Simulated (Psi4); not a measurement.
Pair of molecules, SMILES O with SMILES O (the first has 3 atoms); geometry from B3LYP-D3(BJ)/def2-TZVP.
(charge 0, multiplicity 1):
```xyz
6

O     -0.09234     0.24595     0.60455
H      0.77792     0.27314     0.19175
H     -0.55069    -0.49809     0.19859
O      0.26954    -0.36821     3.41193
H      0.10934    -0.09216     2.49524
H     -0.12613     0.31726     3.95810
```

These are SAPT0/jun-cc-pV(D+d)Z (Psi4) values and carry that method's errors.

### Question
Which attractive term is largest, and how does the interaction split up?

### Answer
electrostatics -398.3, exchange 331.1, induction -99.3, dispersion -57.9, total -224.5 meV; the largest attraction is electrostatics.
